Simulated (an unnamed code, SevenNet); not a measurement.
Elastic constant C11 (GPa) of solids drawn from the class of halides, at two levels: the machine-learned potential SevenNet-l3i5 (trained on PBE and PBE+U data), and PBE (plane waves, PAW; the unnamed code).

| solid | SevenNet-l3i5 | PBE | shift (%) |
|---|---|---|---|
| cubic perovskite KMgF3 | 124 | 121 | -2.4 |
| CsCl-type TlCl | 37.6 | 40.0 | +6.4 |
| rock-salt AgCl | 51.6 | 52.2 | +1.2 |
| fluorite CdF2 | 158 | 164 | +3.8 |
| CsCl-type TlBr | 32.7 | 35.8 | +9.5 |
| rock-salt AgBr | 47.0 | 52.8 | +12.3 |
| cubic perovskite KZnF3 | 124 | 115 | -7.3 |
| fluorite SrCl2 | 63.6 | 66.7 | +4.9 |

The shifts run from -7.3 % to +12.3 %, with a median of +4.3 %.

Over all 8 rows PBE is the larger in 6.

The unnamed code's runs of these crystals have no spin polarisation.

Spin–orbit coupling is left out, also for the solids with elements from indium on (CsCl-type TlCl, CsCl-type TlBr); its size isn't shown.

Each level is taken at its own relaxed cell. The unnamed code's density-functional and Hartree–Fock values are scalar-relativistic unless marked +SOC, with PAW data made under PBE.
